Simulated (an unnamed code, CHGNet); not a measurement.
For α-phase B, the machine-learned potential CHGNet 0.3.0 (trained on PBE and PBE+U data) gives:

```
Property               Result
-------------------  --------
lattice constant a    4.914 Å
lattice parameter c  12.579 Å
```

Task: What does r²SCAN (unnamed code, PAW) give for the same quantities?

Result: 
- lattice constant a: 4.899 Å (shrinks by 0.3 %)
- lattice parameter c: 12.512 Å (decreases by 0.5 %)

Changes are worked out from the printed values.

Unless a cell is named, each level is at its own relaxed cell (CHGNet 0.3.0 7.31, r²SCAN 7.22 Å³/atom).

The unnamed code's density-functional and Hartree–Fock values are scalar-relativistic unless marked +SOC, with PAW data made under PBE.
